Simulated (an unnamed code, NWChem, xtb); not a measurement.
Loss of C2H6: C4H8O → C2H2O + C2H6

Species: C4H8O (butyraldehyde) `CCCC=O`, singlet; C2H2O (ethenone) `C=C=O`, singlet; C2H6 (ethane) `CC`, singlet. 

Shapes, held fixed at every level: PBE0-D4/def2-TZVP. Flexible molecules stand in one conformer, not always the lowest. Programs: unnamed code, NWChem 7.3.0, xtb 6.7.1. Electronic energies: no zero-point or thermal term.

```tsv
level	kind	ΔE (kJ/mol)	less CCSD(T)/CBS estimate
GFN0-xTB	semi-empirical	+11.6	-78.7
HF/def2-TZVPP	Hartree–Fock	+66.1	-24.2
r2SCAN-D4/def2-TZVPP	meta-GGA	+75.3	-15.0
B3LYP/6-31G* (spherical functions)	global hybrid	+78.0	-12.3
wB97X-V/def2-TZVPP	range-separated hybrid	+92.7	+2.4
MP2/def2-TZVPP	perturbation theory	+86.6	-3.7
CCSD(T)/def2-TZVPP	coupled cluster or CI	+87.4	-2.9
CCSD(T)/CBS estimate	coupled cluster or CI	+90.3	0.0
```

The highest level, CCSD(T)/CBS estimate, gives ΔE = +90.3 kJ/mol; the levels span +11.6 to +92.7. GFN0-xTB strays far from the other rows. The column of differences is taken from that level and isn't an error. No measured value is set beside it here. The CBS estimate extrapolates MP2 from def2-TZVPP and def2-QZVPP and adds CCSD(T) − MP2 in the triple-zeta set, cores frozen.
